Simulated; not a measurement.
Input (PBE-QIDH/def2-TZVPD):

Input:
```yaml
crystal:
  periodic: [false, false, false]
  atoms:
    - {symbol: C, position_ang: [-0.11694774, 1.03088931, -0.00007554]}
    - {symbol: C, position_ang: [1.22198947, 1.09440150, 0.02281699]}
    - {symbol: Cl, position_ang: [-0.60067191, -0.88892025, -0.01186726]}
    - {symbol: H, position_ang: [1.92742678, 0.26300953, 0.03327278]}
    - {symbol: H, position_ang: [1.65374524, 2.09688986, 0.03202189]}
basis:
  gaussian:
    orbitals: def2-TZVPD
hamiltonian:
  xc: {name: PBE-QIDH}
total_charge: -1
magnetization: {spin_polarized: false}
correlation: {electrons: outside_noble_gas}
```

End of the output:

```
Functional definition: PBE-QIDH
integrals: 0.12 GiB planned
886 factors; integrals over basis functions are off by at most 1.1e-3 eV
mean field: 0.50 GiB planned
mean field evaluation 1: about -14612.9530 eV, gradient 2.1e1 eV
mean field evaluation 2: about -14612.9543 eV, gradient 2.1e1 eV
mean field evaluation 4: about -14614.1223 eV, gradient 2.4e0 eV
mean field evaluation 8: about -14614.1439 eV, gradient 8.2e-2 eV
mean field evaluation 16: about -14614.1439 eV, gradient 5.2e-5 eV
mean field -14614.14392138 eV, -537.0598832881 hartree, gradient 5.8e-6 eV, S^2 0.000000; 0 other end points of the search recorded, 0 dependent functions left out
7 core orbitals not correlated
reference -14614.14393548 eV, -537.0598838062 hartree; 9, 9 occupied and 122, 122 virtual orbitals, 886 factors
second order -15.94139919 eV of doubles, -0.00000000 eV of singles
Total energy: -14619.45773521 eV, -537.2551623445 hartree
```
